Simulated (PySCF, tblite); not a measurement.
# CH₄OSi: diradical character, part 2 of 3

tblite 0.8.0 and PySCF 2.14.0. Atoms count from 0. Earlier steps stand in the parts before.

### Step 8. Diradical character: BHandHLYP/def2-TZVP, geometry of multiplicity 3

What the job is given:

```
{"job": {"kind": "bs", "xc": "BHandHLYP", "basis": "def2-TZVP", "rks": true, "grid": 1}, "charge": 0, "high_spin_multiplicity": 3}
Si     1.623619     0.444338    -0.673009
O      0.254194     0.727980     0.231896
C     -0.908071    -0.058821     0.296535
H      2.738343    -0.295776     0.018788
H     -1.142337    -0.541176    -0.668244
H     -1.756048     0.583222     0.580105
H     -0.803033    -0.849961     1.059273
```

Level: BHandHLYP/def2-TZVP high-spin, broken-symmetry and restricted single points, gas phase.

The program printed:

```text
high-spin state, multiplicity 3
final grid: 26664 points
cycle   1  E = -405.1326581176  dE = -1.184e-02  |g| = 3.280e-02  |ddm| = 1.647e-01
cycle   2  E = -405.1333535858  dE = -6.955e-04  |g| = 2.007e-02  |ddm| = 5.449e-02
cycle   3  E = -405.1336002860  dE = -2.467e-04  |g| = 6.216e-03  |ddm| = 1.655e-02
cycle   4  E = -405.1336684883  dE = -6.820e-05  |g| = 2.821e-03  |ddm| = 1.331e-02
cycle   5  E = -405.1336840590  dE = -1.557e-05  |g| = 1.668e-03  |ddm| = 7.316e-03
cycle   6  E = -405.1336877261  dE = -3.667e-06  |g| = 8.566e-04  |ddm| = 4.011e-03
cycle   7  E = -405.1336882538  dE = -5.277e-07  |g| = 1.714e-04  |ddm| = 1.124e-03
cycle   8  E = -405.1336883067  dE = -5.290e-08  |g| = 4.575e-05  |ddm| = 4.305e-04
cycle   9  E = -405.1336883109  dE = -4.197e-09  |g| = 1.306e-05  |ddm| = 1.177e-04
converged SCF energy = -405.1336883109

broken-symmetry state, M_S = 0, start: spins of the second site flipped
final grid: 26664 points
cycle   1  E = -405.1546175578  dE = -3.356e-02  |g| = 4.636e-02  |ddm| = 3.626e-01
cycle   2  E = -405.1629123626  dE = -8.295e-03  |g| = 2.415e-02  |ddm| = 1.631e-01
cycle   3  E = -405.1662855428  dE = -3.373e-03  |g| = 2.173e-02  |ddm| = 1.141e-01
cycle   4  E = -405.1678133331  dE = -1.528e-03  |g| = 1.140e-02  |ddm| = 7.665e-02
cycle   5  E = -405.1688894679  dE = -1.076e-03  |g| = 6.011e-03  |ddm| = 9.260e-02
cycle   6  E = -405.1693689895  dE = -4.795e-04  |g| = 2.333e-03  |ddm| = 8.933e-02
cycle   7  E = -405.1694551776  dE = -8.619e-05  |g| = 1.157e-03  |ddm| = 3.899e-02
cycle   8  E = -405.1694836737  dE = -2.850e-05  |g| = 5.257e-04  |ddm| = 2.911e-02
cycle   9  E = -405.1694879863  dE = -4.313e-06  |g| = 2.035e-04  |ddm| = 1.147e-02
cycle  10  E = -405.1694888076  dE = -8.214e-07  |g| = 6.970e-05  |ddm| = 5.420e-03
cycle  11  E = -405.1694889314  dE = -1.238e-07  |g| = 2.760e-05  |ddm| = 2.146e-03
cycle  12  E = -405.1694889510  dE = -1.962e-08  |g| = 9.806e-06  |ddm| = 8.990e-04
cycle  13  E = -405.1694889534  dE = -2.397e-09  |g| = 3.915e-06  |ddm| = 3.064e-04
converged SCF energy = -405.1694889534

<S^2> high spin = 2.0048, broken symmetry = 0.1136
E(HS) - E(BS) = 7857.33 cm-1
J_noodleman = -7857.33 cm-1
J_unprojected = -3928.67 cm-1
J_yamaguchi = -4154.74 cm-1

restricted closed-shell singlet
final grid: 26664 points
cycle   1  E = -405.1686882806  dE = -5.904e-03  |g| = 5.464e-02  |ddm| = 3.743e-01
cycle   2  E = -405.1687530378  dE = -6.476e-05  |g| = 5.519e-02  |ddm| = 7.195e-02
cycle   3  E = -405.1692606857  dE = -5.076e-04  |g| = 9.632e-03  |ddm| = 3.167e-02
cycle   4  E = -405.1692797394  dE = -1.905e-05  |g| = 1.379e-03  |ddm| = 7.450e-03
cycle   5  E = -405.1692809840  dE = -1.245e-06  |g| = 4.695e-04  |ddm| = 2.866e-03
cycle   6  E = -405.1692811223  dE = -1.384e-07  |g| = 1.916e-04  |ddm| = 1.029e-03
cycle   7  E = -405.1692811366  dE = -1.430e-08  |g| = 4.001e-05  |ddm| = 2.370e-04
cycle   8  E = -405.1692811382  dE = -1.620e-09  |g| = 1.014e-05  |ddm| = 1.095e-04
converged SCF energy = -405.1692811382
```

It took 6.3 s on 1 thread of Arm Neoverse V2, shared host; peak memory 0.42 GiB.

J and the spin gap of this run are not to be taken as properties: the broken-symmetry state has ⟨S²⟩ 0.11 where antiparallel sites give about 1.0, so the electrons meant to stay apart are largely paired.

Key values:

| quantity | value |
| --- | --- |
| closed shell less high spin | -22.3 kcal/mol |

### Step 9. Diradical character: CASSCF and SC-NEVPT2/x2c-SVPall, X2C (2,2), geometry of multiplicity 3

Settings changed since step 8:

```diff
@@ -1,2 +1,2 @@
-{"job": {"kind": "bs", "xc": "BHandHLYP", "basis": "def2-TZVP", "rks": true, "grid": 1}, "charge": 0, "high_spin_multiplicity": 3}
+{"job": {"kind": "cas", "basis": "x2c-SVPall", "active": "natural", "max": 6, "thr": 0.006, "orbitals": "average", "x2c": true}, "charge": 0, "high_spin_multiplicity": 3}
 Si     1.623619     0.444338    -0.673009
```

Method: CASSCF and SC-NEVPT2/x2c-SVPall spin states, scalar X2C, gas phase.

The program printed:

```text
start orbitals: natural orbitals of the high-spin HF determinant (converged)
active space: 2 electrons in 2 orbitals, 15 closed; orbitals optimised for multiplicities 3 1
macro   0  E = -404.4130789461  dE =  0.000e+00  |g| = 1.156e-01
macro   1  E = -404.4156807854  dE = -2.602e-03  |g| = 3.151e-02
macro   2  E = -404.4160267674  dE = -3.460e-04  |g| = 1.042e-02
macro   3  E = -404.4160571198  dE = -3.035e-05  |g| = 5.842e-03
macro   4  E = -404.4160646091  dE = -7.489e-06  |g| = 3.118e-03
macro   5  E = -404.4160655212  dE = -9.121e-07  |g| = 6.791e-04
macro   6  E = -404.4160656011  dE = -7.987e-08  |g| = 2.100e-04
CASSCF converged, mean energy = -404.4160656011
2S+1 = 3  root 0  E(CAS) = -404.40025726  E(NEVPT2) = -404.79232992  occupations 1.000 1.000
2S+1 = 1  root 0  E(CAS) = -404.43187394  E(NEVPT2) = -404.82940508  occupations 1.881 0.119
2S+1 = 1  root 1  E(CAS) = -404.27895491  E(NEVPT2) = -404.72804875  occupations 1.005 0.995
2S+1 = 1  root 2  E(CAS) = -404.17544694  E(NEVPT2) = -404.61785160  occupations 1.881 0.119
D(spin-spin) = -0.2187 cm-1, E/D = 0.199
D(spin-orbit) = -0.1325 cm-1, D(total) = -0.1529 cm-1, E/D = 0.192
```

Wall time 0.9 s (1 thread of Arm Neoverse V2, shared host); peak memory 0.42 GiB.

Key values:

| quantity | value |
| --- | --- |
| low less high spin (NEVPT2) | -23.3 kcal/mol |
| diradical index y0 | 0.12 |
| zero-field D | -0.153 cm⁻¹ |

### Step 10. Diradical character: HF/STO-3G, grid 1, geometry of multiplicity 3

What the job is given:

```
{"job": {"kind": "bs", "xc": "HF", "basis": "STO-3G", "rks": true, "grid": 1, "x2c": false}, "charge": 0, "high_spin_multiplicity": 3}
Si     1.623619     0.444338    -0.673009
O      0.254194     0.727980     0.231896
C     -0.908071    -0.058821     0.296535
H      2.738343    -0.295776     0.018788
H     -1.142337    -0.541176    -0.668244
H     -1.756048     0.583222     0.580105
H     -0.803033    -0.849961     1.059273
```

Level: HF/STO-3G high-spin, broken-symmetry and restricted single points, gas phase.

The program printed:

```text
high-spin state, multiplicity 3
final grid: 26664 points
cycle   1  E = -398.9902301113  dE =  2.451e-02  |g| = 3.038e-01  |ddm| = 2.398e+00
cycle   2  E = -399.0565363256  dE = -6.631e-02  |g| = 1.148e-01  |ddm| = 5.634e-01
cycle   3  E = -399.0670920812  dE = -1.056e-02  |g| = 2.979e-02  |ddm| = 1.806e-01
cycle   4  E = -399.0689059222  dE = -1.814e-03  |g| = 1.130e-02  |ddm| = 9.186e-02
cycle   5  E = -399.0692936497  dE = -3.877e-04  |g| = 6.415e-03  |ddm| = 4.372e-02
cycle   6  E = -399.0694531837  dE = -1.595e-04  |g| = 2.585e-03  |ddm| = 3.802e-02
cycle   7  E = -399.0694763891  dE = -2.321e-05  |g| = 7.357e-04  |ddm| = 1.635e-02
cycle   8  E = -399.0694779322  dE = -1.543e-06  |g| = 2.347e-04  |ddm| = 4.022e-03
cycle   9  E = -399.0694780843  dE = -1.521e-07  |g| = 6.104e-05  |ddm| = 1.202e-03
cycle  10  E = -399.0694780940  dE = -9.650e-09  |g| = 2.036e-05  |ddm| = 2.776e-04
converged SCF energy = -399.0694780940

broken-symmetry state, M_S = 0, start: spins of the second site flipped
final grid: 26664 points
cycle   1  E = -399.0705822671  dE = -3.207e-02  |g| = 6.113e-02  |ddm| = 3.830e-01
cycle   2  E = -399.0833254886  dE = -1.274e-02  |g| = 4.068e-02  |ddm| = 2.334e-01
cycle   3  E = -399.0946260449  dE = -1.130e-02  |g| = 1.179e-02  |ddm| = 4.306e-01
cycle   4  E = -399.0953704978  dE = -7.445e-04  |g| = 7.949e-03  |ddm| = 8.149e-02
cycle   5  E = -399.0959050019  dE = -5.345e-04  |g| = 2.955e-03  |ddm| = 1.122e-01
cycle   6  E = -399.0959746582  dE = -6.966e-05  |g| = 1.295e-03  |ddm| = 3.758e-02
cycle   7  E = -399.0959908960  dE = -1.624e-05  |g| = 5.823e-04  |ddm| = 2.122e-02
cycle   8  E = -399.0959936563  dE = -2.760e-06  |g| = 2.215e-04  |ddm| = 8.986e-03
cycle   9  E = -399.0959939735  dE = -3.172e-07  |g| = 8.450e-05  |ddm| = 5.162e-03
cycle  10  E = -399.0959940187  dE = -4.514e-08  |g| = 3.482e-05  |ddm| = 1.013e-03
cycle  11  E = -399.0959940257  dE = -7.039e-09  |g| = 1.524e-05  |ddm| = 4.385e-04
converged SCF energy = -399.0959940257

<S^2> high spin = 2.0045, broken symmetry = 0.2954
E(HS) - E(BS) = 5819.57 cm-1
J_noodleman = -5819.57 cm-1
J_unprojected = -2909.79 cm-1
J_yamaguchi = -3405.05 cm-1

restricted closed-shell singlet
final grid: 26664 points
cycle   1  E = -399.0934066770  dE = -2.685e-03  |g| = 2.214e-02  |ddm| = 1.373e-01
cycle   2  E = -399.0937346048  dE = -3.279e-04  |g| = 7.995e-03  |ddm| = 4.824e-02
cycle   3  E = -399.0938042341  dE = -6.963e-05  |g| = 3.947e-03  |ddm| = 2.400e-02
cycle   4  E = -399.0938227875  dE = -1.855e-05  |g| = 9.491e-04  |ddm| = 1.599e-02
cycle   5  E = -399.0938246529  dE = -1.865e-06  |g| = 3.068e-04  |ddm| = 5.791e-03
cycle   6  E = -399.0938248902  dE = -2.372e-07  |g| = 1.168e-04  |ddm| = 2.129e-03
cycle   7  E = -399.0938249262  dE = -3.603e-08  |g| = 3.777e-05  |ddm| = 9.321e-04
cycle   8  E = -399.0938249295  dE = -3.276e-09  |g| = 6.180e-06  |ddm| = 3.276e-04
converged SCF energy = -399.0938249295
```

It took 0.3 s on 1 thread of Arm Neoverse V2, shared host; peak memory 0.42 GiB.

J and the spin gap of this run are not to be taken as properties: the broken-symmetry state has ⟨S²⟩ 0.30 where antiparallel sites give about 1.0, so the electrons meant to stay apart are largely paired; the basis is very small.

From this job:

| quantity | value |
| --- | --- |
| closed shell less high spin | -15.3 kcal/mol |

### Step 11. Diradical character (CH4OSi (quintet)): CASSCF and SC-NEVPT2/def2-TZVP (4,4), other SCF options, geometry of multiplicity 3

Settings changed since step 10:

```diff
@@ -1,2 +1,2 @@
-{"job": {"kind": "bs", "xc": "HF", "basis": "STO-3G", "rks": true, "grid": 1, "x2c": false}, "charge": 0, "high_spin_multiplicity": 3}
+{"job": {"kind": "cas", "basis": "def2-TZVP", "active": "magnetic", "scf": {"max_cycle": 90}, "max_cycle": 30}, "charge": 0, "high_spin_multiplicity": 5}
 Si     1.623619     0.444338    -0.673009
```

Level: CASSCF and SC-NEVPT2/def2-TZVP spin states, gas phase.

The program printed:

```text
start orbitals: natural orbitals of the high-spin HF determinant (converged)
active space: 4 electrons in 4 orbitals, 14 closed; orbitals optimised for multiplicities 5 3 1
macro   0  E = -403.8411508222  dE =  0.000e+00  |g| = 7.627e-01
macro   1  E = -403.8859768620  dE = -4.483e-02  |g| = 3.980e-01
macro   2  E = -403.8939235903  dE = -7.947e-03  |g| = 5.969e-02
macro   3  E = -403.8951982083  dE = -1.275e-03  |g| = 3.769e-02
macro   4  E = -403.8956507580  dE = -4.525e-04  |g| = 1.914e-02
macro   5  E = -403.8957733171  dE = -1.226e-04  |g| = 1.028e-02
macro   6  E = -403.8958318935  dE = -5.858e-05  |g| = 5.672e-03
macro   7  E = -403.8958510269  dE = -1.913e-05  |g| = 4.245e-03
macro   8  E = -403.8958640476  dE = -1.302e-05  |g| = 3.281e-03
macro   9  E = -403.8958762582  dE = -1.221e-05  |g| = 3.454e-03
macro  10  E = -403.8958920248  dE = -1.577e-05  |g| = 4.362e-03
macro  11  E = -403.8959072515  dE = -1.523e-05  |g| = 4.135e-03
macro  12  E = -403.8959171847  dE = -9.933e-06  |g| = 2.485e-03
macro  13  E = -403.8959211640  dE = -3.979e-06  |g| = 1.293e-03
macro  14  E = -403.8959230151  dE = -1.851e-06  |g| = 1.132e-03
macro  15  E = -403.8959239582  dE = -9.431e-07  |g| = 5.853e-04
macro  16  E = -403.8959251827  dE = -1.225e-06  |g| = 6.599e-04
macro  17  E = -403.8959253499  dE = -1.672e-07  |g| = 5.387e-04
macro  18  E = -403.8959254614  dE = -1.115e-07  |g| = 1.581e-04
macro  19  E = -403.8959254844  dE = -2.302e-08  |g| = 1.210e-04
CASSCF converged, mean energy = -403.8959254844
2S+1 = 5  root 0  E(CAS) = -403.70030992  E(NEVPT2) = -404.20576673  occupations 1.000 1.000 1.000 1.000
2S+1 = 3  root 0  E(CAS) = -403.97822871  E(NEVPT2) = -404.47174511  occupations 1.999 1.000 1.000 0.001
2S+1 = 1  root 0  E(CAS) = -404.00923783  E(NEVPT2) = -404.50961629  occupations 1.999 1.880 0.118 0.003
D(spin-spin) = 0.0401 cm-1, E/D = 0.245
```

It took 3.2 s on 1 thread of Arm Neoverse V2, shared host; peak memory 0.42 GiB.

What is wrong: the input is at fault (high-spin multiplicity too high), so its values are no properties of the molecule.

### Step 12. Diradical character: CASSCF and SC-NEVPT2/def2-TZVP (2,2), geometry of multiplicity 1

What the job is given:

```
{"job": {"kind": "cas", "basis": "def2-TZVP", "active": "magnetic"}, "charge": 0, "high_spin_multiplicity": 3}
Si     1.544273     0.006282    -0.839471
O      0.469910     0.153387     0.430861
C     -0.908475    -0.091525     0.326336
H      2.770676     0.409031    -0.005376
H     -1.205954    -0.399330    -0.693705
H     -1.467029     0.819229     0.595154
H     -1.196732    -0.887267     1.031545
```

With the program's defaults for keys left out, this is: CASSCF and SC-NEVPT2/def2-TZVP spin states, gas phase.

The program printed:

```text
start orbitals: natural orbitals of the high-spin HF determinant (converged)
active space: 2 electrons in 2 orbitals, 15 closed; orbitals optimised for multiplicities 3 1
macro   0  E = -404.0006467566  dE =  0.000e+00  |g| = 1.290e-01
macro   1  E = -404.0033270725  dE = -2.680e-03  |g| = 3.605e-02
macro   2  E = -404.0037904859  dE = -4.634e-04  |g| = 1.832e-02
macro   3  E = -404.0038491145  dE = -5.863e-05  |g| = 1.008e-02
macro   4  E = -404.0038651671  dE = -1.605e-05  |g| = 4.332e-03
macro   5  E = -404.0038672176  dE = -2.051e-06  |g| = 1.204e-03
macro   6  E = -404.0038674327  dE = -2.151e-07  |g| = 3.457e-04
macro   7  E = -404.0038674590  dE = -2.627e-08  |g| = 1.361e-04
CASSCF converged, mean energy = -404.0038674590
2S+1 = 3  root 0  E(CAS) = -403.97099984  E(NEVPT2) = -404.45329514  occupations 1.000 1.000
2S+1 = 1  root 0  E(CAS) = -404.03673508  E(NEVPT2) = -404.52807768  occupations 1.910 0.090
2S+1 = 1  root 1  E(CAS) = -403.83522270  E(NEVPT2) = -404.39104668  occupations 1.000 1.000
2S+1 = 1  root 2  E(CAS) = -403.70928636  E(NEVPT2) = -404.25758541  occupations 1.910 0.090
D(spin-spin) = -0.2540 cm-1, E/D = 0.147
D(spin-orbit) = -0.0143 cm-1, D(total) = -0.2468 cm-1, E/D = 0.124
```

It took 3 s on 1 thread of Arm Neoverse V2, shared host; peak memory 0.42 GiB.

Key values:

| quantity | value |
| --- | --- |
| low less high spin (NEVPT2) | -46.9 kcal/mol |
| diradical index y0 | 0.09 |
| zero-field D | -0.247 cm⁻¹ |

### Step 13. Diradical character: HF/def2-TZVP, geometry of multiplicity 1

Settings changed since step 12:

```diff
@@ -1,2 +1,2 @@
-{"job": {"kind": "cas", "basis": "def2-TZVP", "active": "magnetic"}, "charge": 0, "high_spin_multiplicity": 3}
+{"job": {"kind": "bs", "xc": "HF", "basis": "def2-TZVP", "rks": true, "grid": 1}, "charge": 0, "high_spin_multiplicity": 3}
 Si     1.544273     0.006282    -0.839471
```

With the program's defaults for keys left out, this is: HF/def2-TZVP high-spin, broken-symmetry and restricted single points, gas phase.

The program printed:

```text
high-spin state, multiplicity 3
final grid: 55832 points
cycle   1  E = -403.8857735522  dE =  1.648e-01  |g| = 3.860e-01  |ddm| = 1.428e+00
cycle   2  E = -403.9461411767  dE = -6.037e-02  |g| = 2.492e-01  |ddm| = 3.949e-01
cycle   3  E = -403.9706816054  dE = -2.454e-02  |g| = 5.548e-02  |ddm| = 1.444e-01
cycle   4  E = -403.9747626786  dE = -4.081e-03  |g| = 2.076e-02  |ddm| = 1.017e-01
cycle   5  E = -403.9757627500  dE = -1.000e-03  |g| = 1.093e-02  |ddm| = 4.969e-02
cycle   6  E = -403.9761609978  dE = -3.982e-04  |g| = 5.528e-03  |ddm| = 3.548e-02
cycle   7  E = -403.9762645060  dE = -1.035e-04  |g| = 3.028e-03  |ddm| = 1.711e-02
cycle   8  E = -403.9762974450  dE = -3.294e-05  |g| = 1.398e-03  |ddm| = 1.055e-02
cycle   9  E = -403.9763052178  dE = -7.773e-06  |g| = 5.069e-04  |ddm| = 5.962e-03
cycle  10  E = -403.9763061723  dE = -9.545e-07  |g| = 1.470e-04  |ddm| = 2.352e-03
cycle  11  E = -403.9763062371  dE = -6.478e-08  |g| = 6.605e-05  |ddm| = 5.824e-04
cycle  12  E = -403.9763062463  dE = -9.197e-09  |g| = 2.976e-05  |ddm| = 1.561e-04
converged SCF energy = -403.9763062463

broken-symmetry state, M_S = 0, start: spins of the second site flipped
final grid: 26664 points
cycle   1  E = -403.9987282886  dE = -4.361e-02  |g| = 6.565e-02  |ddm| = 2.873e-01
cycle   2  E = -404.0122473596  dE = -1.352e-02  |g| = 4.017e-02  |ddm| = 1.442e-01
cycle   3  E = -404.0210842306  dE = -8.837e-03  |g| = 2.095e-02  |ddm| = 1.729e-01
cycle   4  E = -404.0232113877  dE = -2.127e-03  |g| = 1.350e-02  |ddm| = 7.971e-02
cycle   5  E = -404.0244805913  dE = -1.269e-03  |g| = 6.266e-03  |ddm| = 9.156e-02
cycle   6  E = -404.0247688996  dE = -2.883e-04  |g| = 3.093e-03  |ddm| = 4.745e-02
cycle   7  E = -404.0248517083  dE = -8.281e-05  |g| = 1.684e-03  |ddm| = 2.710e-02
cycle   8  E = -404.0248841726  dE = -3.246e-05  |g| = 6.661e-04  |ddm| = 2.398e-02
cycle   9  E = -404.0248873344  dE = -3.162e-06  |g| = 2.851e-04  |ddm| = 6.947e-03
cycle  10  E = -404.0248878135  dE = -4.791e-07  |g| = 8.898e-05  |ddm| = 4.242e-03
cycle  11  E = -404.0248878411  dE = -2.766e-08  |g| = 3.817e-05  |ddm| = 2.308e-04
cycle  12  E = -404.0248878550  dE = -1.385e-08  |g| = 1.329e-05  |ddm| = 4.863e-04
cycle  13  E = -404.0248878563  dE = -1.335e-09  |g| = 4.005e-06  |ddm| = 2.169e-04
converged SCF energy = -404.0248878563

<S^2> high spin = 2.0079, broken symmetry = 0.1861
E(HS) - E(BS) = 10662.43 cm-1
J_noodleman = -10662.43 cm-1
J_unprojected = -5331.22 cm-1
J_yamaguchi = -5852.91 cm-1

restricted closed-shell singlet
final grid: 26664 points
cycle   1  E = -404.0233008049  dE = -7.834e-03  |g| = 3.352e-02  |ddm| = 3.192e-01
cycle   2  E = -404.0239759127  dE = -6.751e-04  |g| = 1.426e-02  |ddm| = 7.062e-02
cycle   3  E = -404.0241106936  dE = -1.348e-04  |g| = 6.486e-03  |ddm| = 2.405e-02
cycle   4  E = -404.0241392919  dE = -2.860e-05  |g| = 2.908e-03  |ddm| = 1.037e-02
cycle   5  E = -404.0241433929  dE = -4.101e-06  |g| = 7.420e-04  |ddm| = 4.014e-03
cycle   6  E = -404.0241438620  dE = -4.691e-07  |g| = 1.539e-04  |ddm| = 1.897e-03
cycle   7  E = -404.0241438830  dE = -2.107e-08  |g| = 4.795e-05  |ddm| = 3.797e-04
cycle   8  E = -404.0241438849  dE = -1.852e-09  |g| = 1.692e-05  |ddm| = 1.287e-04
converged SCF energy = -404.0241438849
```

Wall time 1.9 s (1 thread of Arm Neoverse V2, shared host); peak memory 0.42 GiB.

J and the spin gap of this run are not to be taken as properties: the broken-symmetry state has ⟨S²⟩ 0.19 where antiparallel sites give about 1.0, so the electrons meant to stay apart are largely paired.

From this job:

| quantity | value |
| --- | --- |
| closed shell less high spin | -30.0 kcal/mol |

### Step 14. Diradical character: r2SCAN/def2-TZVP, geometry of multiplicity 1

Settings changed since step 13:

```diff
@@ -1,2 +1,2 @@
-{"job": {"kind": "bs", "xc": "HF", "basis": "def2-TZVP", "rks": true, "grid": 1}, "charge": 0, "high_spin_multiplicity": 3}
+{"job": {"kind": "bs", "xc": "r2SCAN", "basis": "def2-TZVP", "rks": true, "grid": 2}, "charge": 0, "high_spin_multiplicity": 3}
 Si     1.544273     0.006282    -0.839471
```

Method: r2SCAN/def2-TZVP high-spin, broken-symmetry and restricted single points, gas phase.

The program printed:

```text
high-spin state, multiplicity 3
final grid: 55832 points
cycle   1  E = -405.0964737447  dE = -1.929e-02  |g| = 1.016e-01  |ddm| = 2.563e-01
cycle   2  E = -405.0839903218  dE =  1.248e-02  |g| = 2.119e-01  |ddm| = 1.925e-01
cycle   3  E = -405.1010499292  dE = -1.706e-02  |g| = 1.971e-02  |ddm| = 1.128e-01
cycle   4  E = -405.1012341121  dE = -1.842e-04  |g| = 6.648e-03  |ddm| = 2.195e-02
cycle   5  E = -405.1012579559  dE = -2.384e-05  |g| = 2.400e-03  |ddm| = 6.922e-03
cycle   6  E = -405.1012611191  dE = -3.163e-06  |g| = 8.763e-04  |ddm| = 2.755e-03
cycle   7  E = -405.1012615900  dE = -4.709e-07  |g| = 1.994e-04  |ddm| = 1.198e-03
cycle   8  E = -405.1012616262  dE = -3.624e-08  |g| = 8.726e-05  |ddm| = 3.846e-04
cycle   9  E = -405.1012616326  dE = -6.363e-09  |g| = 1.643e-05  |ddm| = 1.190e-04
converged SCF energy = -405.1012616326

broken-symmetry state, M_S = 0, start: spins of the second site flipped
final grid: 55832 points
cycle   1  E = -405.1535865303  dE = -6.699e-02  |g| = 6.519e-02  |ddm| = 7.097e-01
cycle   2  E = -405.1576302715  dE = -4.044e-03  |g| = 4.007e-02  |ddm| = 1.386e-01
cycle   3  E = -405.1583275246  dE = -6.973e-04  |g| = 4.979e-02  |ddm| = 7.188e-02
cycle   4  E = -405.1596189288  dE = -1.291e-03  |g| = 1.112e-02  |ddm| = 3.777e-02
cycle   5  E = -405.1603684614  dE = -7.495e-04  |g| = 7.218e-03  |ddm| = 6.772e-02
cycle   6  E = -405.1608691377  dE = -5.007e-04  |g| = 4.685e-03  |ddm| = 7.306e-02
cycle   7  E = -405.1610976550  dE = -2.285e-04  |g| = 2.931e-03  |ddm| = 5.914e-02
cycle   8  E = -405.1611815938  dE = -8.394e-05  |g| = 1.413e-03  |ddm| = 4.613e-02
cycle   9  E = -405.1611943103  dE = -1.272e-05  |g| = 7.051e-04  |ddm| = 1.953e-02
cycle  10  E = -405.1611954034  dE = -1.093e-06  |g| = 2.035e-04  |ddm| = 7.004e-03
cycle  11  E = -405.1611954249  dE = -2.155e-08  |g| = 7.552e-05  |ddm| = 4.062e-04
cycle  12  E = -405.1611954283  dE = -3.342e-09  |g| = 1.541e-05  |ddm| = 1.435e-04
converged SCF energy = -405.1611954283

<S^2> high spin = 2.0052, broken symmetry = 0.0000
E(HS) - E(BS) = 13153.95 cm-1
J_noodleman = -13153.95 cm-1
J_unprojected = -6576.97 cm-1
J_yamaguchi = -6560.00 cm-1

restricted closed-shell singlet
final grid: 55832 points
cycle   1  E = -405.1600886534  dE = -5.980e-03  |g| = 6.250e-02  |ddm| = 3.737e-01
cycle   2  E = -405.1597227915  dE =  3.659e-04  |g| = 8.041e-02  |ddm| = 1.451e-01
cycle   3  E = -405.1609494242  dE = -1.227e-03  |g| = 3.343e-02  |ddm| = 7.059e-02
cycle   4  E = -405.1611886068  dE = -2.392e-04  |g| = 4.745e-03  |ddm| = 2.459e-02
cycle   5  E = -405.1611950444  dE = -6.438e-06  |g| = 1.142e-03  |ddm| = 6.005e-03
cycle   6  E = -405.1611954064  dE = -3.620e-07  |g| = 2.963e-04  |ddm| = 9.611e-04
cycle   7  E = -405.1611954274  dE = -2.097e-08  |g| = 7.427e-05  |ddm| = 2.923e-04
cycle   8  E = -405.1611954287  dE = -1.312e-09  |g| = 1.610e-05  |ddm| = 8.665e-05
converged SCF energy = -405.1611954287
```

Wall time 21 s (1 thread of Arm Neoverse V2, shared host); peak memory 0.42 GiB.

The broken-symmetry state collapsed to a closed shell, so its J has no meaning.

In short:

| quantity | value |
| --- | --- |
| closed shell less high spin | -37.6 kcal/mol |

(Part 2 of 3 ends here.)
